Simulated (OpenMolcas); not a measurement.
# C5H7N (SMILES Cc1cc[nH]c1): a chain of runs

Wanted: the energy (HF/ANO-R1), then a single-point energy (CASSCF(4,4)/ANO-R1), then the energy (CASPT2(4,4)/ANO-R1) of C5H7N. 

Program for the calculation: OpenMolcas 26.06.

**1. The system as given**

C5H7N: 13 atoms, total charge 0, spin state singlet. As SMILES, `Cc1cc[nH]c1`. Geometry: relaxed at GFN2-xTB.

Bond lengths: C1–C2 1.491 Å, C2–C3 1.415 Å, C3–C4 1.367 Å, C4–N5 1.358 Å, C2–C6 1.370 Å, N5–C6 1.361 Å, C1–H7 1.090 Å, C1–H8 1.089 Å, C1–H9 1.088 Å, C3–H10 1.072 Å, C4–H11 1.072 Å, N5–H12 1.006 Å, C6–H13 1.072 Å. Some angles: C1–C2–C3 126.3°, C1–C2–C6 127.2°, C3–C2–C6 106.5°, C2–C3–C4 107.6°, C3–C4–N5 108.2°, C4–N5–C6 109.2°, C2–C6–N5 108.6°, C2–C1–H7 110.5°, C2–C1–H8 110.5°, C2–C1–H9 110.5°.

**2. The energy at HF/ANO-R1 (sfX2C, RICD fitting) (run 1)**

Contents of step1.input:

```
* C5H7N Hartree-Fock
&gateway
coord
13
angstrom
C       -0.453810      -0.686350       1.761550
C       -0.111180      -0.153220       0.411530
C        0.531510      -0.862890      -0.629760
C        0.660050      -0.011210      -1.690790
N        0.124240       1.186140      -1.339720
C       -0.346940       1.109250      -0.065020
H        0.450610      -0.953110       2.308170
H       -1.066580      -1.582820       1.673640
H       -1.001460       0.057010       2.336610
H        0.856730      -1.883780      -0.589100
H        1.089860      -0.169220      -2.660480
H        0.079630       2.000600      -1.927680
H       -0.812660       1.949610       0.411040
basis = ANO-R1
group = NoSym
ricd
&seward
&scf
prorbitals = 0
```

Launch:

```console
$ export MOLCAS_MEM=1860
$ pymolcas step1.input > step1.log
```

The log of the run:

```text
--- Start Module: gateway ---
[...]
--- Stop Module: gateway /rc=_RC_ALL_IS_WELL_ ---
--- Start Module: seward ---
[...]
      Basis functions          119
--- Stop Module: seward /rc=_RC_ALL_IS_WELL_ ---
[...]
--- Start Module: scf ---
[...]
       Convergence after  12 Iterations
[...]
::    Total SCF energy                               -248.0219886893
[...]
      Total spin, S                                     0.0000000000
[...]
      Total electronic charge=   44.000000
      Total            charge=   -0.000000
[...]
      Dipole Moment (debye):
      Origin of the operator (angstrom)=    0.0578    0.1082   -0.2436
                   X= -7.9099E-02               Y=  1.4352E+00               Z= -1.0147E+00           Total=  1.7595E+00
      Quadrupole Moment (debye*angstrom):
[...]
--- Stop Module: scf /rc=_RC_ALL_IS_WELL_ ---
[...]
```

Run time: 9.3 s. Hardware: 1 thread of Arm Neoverse V2, shared host; peak memory 0.084 GiB.

**3. A single-point energy at CASSCF(4,4)/ANO-R1 (sfX2C, RICD fitting) (run 2)**

Contents of step2.input:

```
&gateway
 coord
 13
 angstrom
 C       -0.453810      -0.686350       1.761550
 C       -0.111180      -0.153220       0.411530
 C        0.531510      -0.862890      -0.629760
 C        0.660050      -0.011210      -1.690790
 N        0.124240       1.186140      -1.339720
 C       -0.346940       1.109250      -0.065020
 H        0.450610      -0.953110       2.308170
 H       -1.066580      -1.582820       1.673640
 H       -1.001460       0.057010       2.336610
 H        0.856730      -1.883780      -0.589100
 H        1.089860      -0.169220      -2.660480
 H        0.079630       2.000600      -1.927680
 H       -0.812660       1.949610       0.411040
 basis = ANO-R1
 group = NoSym
 ricd

&seward

&rasscf
 fileorb = $CurrDir/step1.ScfOrb
 spin = 1
 nactel = 4 0 0
 inactive = 20
 ras2 = 4
 orblisting = Nothing
 orbappear = Compact
```

Launch:

```console
$ export MOLCAS_MEM=1860
$ pymolcas step2.input > step2.log
```

The log of the run:

```text
--- Start Module: gateway ---
[...]
--- Stop Module: gateway /rc=_RC_ALL_IS_WELL_ ---
--- Start Module: seward ---
[...]
      Basis functions          119
--- Stop Module: seward /rc=_RC_ALL_IS_WELL_ ---
[...]
--- Start Module: rasscf ---
[...]
      Number of active orbitals                  4
[...]
      Spin quantum number                      0.0
[...]
      Active orbitals                            4
[...]
      Number of CSFs                            20
[...]
      Number of root(s) required                 1
[...]
      Convergence after 89 iterations
[...]
      printout of CI-coefficients larger than  0.05 for root  1
      energy=    -248.065374
      conf/sym  1111     Coeff  Weight
             1  2200  -0.96691 0.93492
             6  2020   0.14819 0.02196
             8  2002   0.06252 0.00391
            10  udud   0.13895 0.01931
            14  0202   0.10065 0.01013
            15  uudd  -0.07898 0.00624
      Natural orbitals and occupation numbers for root  1
      sym 1:   1.947182   1.920702   0.076479   0.055638
      ************************************************************************************************************************
      *                                                    Final results                                                     *
[...]
::    RASSCF root number  1 Total energy:   -248.06537371
[...]
      Total electronic charge=   44.000000
      Total            charge=   -0.000000
[...]
      Dipole Moment (debye):
      Origin of the operator (angstrom)=    0.0578    0.1082   -0.2436
                   X= -7.3918E-02               Y=  1.2260E+00               Z= -8.5170E-01           Total=  1.4947E+00
      Quadrupole Moment (debye*angstrom):
[...]
--- Stop Module: rasscf /rc=_RC_ALL_IS_WELL_ ---
[...]
```

It took 41 s on 1 thread of Arm Neoverse V2, shared host; peak memory 0.084 GiB.

**4. The energy at CASPT2(4,4)/ANO-R1 (sfX2C, RICD fitting, ipea shift 0.25 Eh, pt2 variant SS) (run 3)**

Contents of step3.inp:

```
&gateway
 coord
 13
 angstrom
 C       -0.453810      -0.686350       1.761550
 C       -0.111180      -0.153220       0.411530
 C        0.531510      -0.862890      -0.629760
 C        0.660050      -0.011210      -1.690790
 N        0.124240       1.186140      -1.339720
 C       -0.346940       1.109250      -0.065020
 H        0.450610      -0.953110       2.308170
 H       -1.066580      -1.582820       1.673640
 H       -1.001460       0.057010       2.336610
 H        0.856730      -1.883780      -0.589100
 H        1.089860      -0.169220      -2.660480
 H        0.079630       2.000600      -1.927680
 H       -0.812660       1.949610       0.411040
 basis=ANO-R1
 group=NoSym
 ricd

&seward

&rasscf
 fileorb=$CurrDir/step2.RasOrb
 spin=1
 nactel=4 0 0
 inactive=20
 ras2=4
 orblisting=Nothing
 orbappear=Compact

&caspt2
 imaginary=0.2
```

Launch:

```console
$ export MOLCAS_MEM=1860
$ pymolcas step3.inp > step3.log
```

The log of the run:

```text
--- Start Module: gateway ---
[...]
--- Stop Module: gateway /rc=_RC_ALL_IS_WELL_ ---
[...]
      Basis functions          119
[...]
--- Start Module: rasscf ---
[...]
      Number of active orbitals                  4
[...]
      Spin quantum number                      0.0
[...]
      Active orbitals                            4
[...]
      Number of CSFs                            20
[...]
      Number of root(s) required                 1
[...]
      Convergence after  4 iterations
[...]
      printout of CI-coefficients larger than  0.05 for root  1
      energy=    -248.065374
      conf/sym  1111     Coeff  Weight
             1  2200  -0.96691 0.93492
             6  2020   0.14819 0.02196
             8  2002   0.06252 0.00391
            10  udud   0.13895 0.01931
            14  0202   0.10065 0.01013
            15  uudd  -0.07898 0.00624
      Natural orbitals and occupation numbers for root  1
      sym 1:   1.947182   1.920702   0.076479   0.055638
      ************************************************************************************************************************
      *                                                    Final results                                                     *
[...]
::    RASSCF root number  1 Total energy:   -248.06537371
[...]
      Total electronic charge=   44.000000
      Total            charge=   -0.000000
[...]
      Dipole Moment (debye):
      Origin of the operator (angstrom)=    0.0578    0.1082   -0.2436
                   X= -7.3920E-02               Y=  1.2260E+00               Z= -8.5168E-01           Total=  1.4947E+00
      Quadrupole Moment (debye*angstrom):
[...]
--- Stop Module: rasscf /rc=_RC_ALL_IS_WELL_ ---
[...]
--- Start Module: caspt2 ---
[...]
      E2 (Variational):          -0.8121419450
      Total energy:            -248.8775156539
[...]
      Reference weight:           0.78758
[...]
::    CASPT2 Root  1     Total energy:   -248.87751565
[...]
--- Stop Module: caspt2 /rc=_RC_ALL_IS_WELL_ ---
[...]
```

It took 11 s on 1 thread of Arm Neoverse V2, shared host; peak memory 0.11 GiB.

**5. What came out**

| quantity | value |
| --- | --- |
| run 1, HF/ANO-R1: total energy | -248.02199 Eh |
| run 1, HF/ANO-R1: dipole moment | 1.76 D |
| run 1, HF/ANO-R1: HOMO energy | -7.76 eV |
| run 1, HF/ANO-R1: LUMO energy | 3.25 eV |
| run 1, HF/ANO-R1: HOMO–LUMO gap | 11.00 eV |
| run 2, CASSCF(4,4)/ANO-R1: total energy | -248.06537 Eh |
| run 2, CASSCF(4,4)/ANO-R1: dipole moment (CASSCF density) | 1.49 D |
| run 3, CASPT2(4,4)/ANO-R1: total energy | -248.87752 Eh |
| run 3, CASPT2(4,4)/ANO-R1: dipole moment (CASSCF density) | 1.49 D |

What this shows: Mulliken charges (run 1, HF/ANO-R1) run from -0.19 on N5 to +0.16 on C2. Mulliken charges (run 3, CASPT2(4,4)/ANO-R1) of the CASSCF density run from -0.21 on N5 to +0.17 on C2.
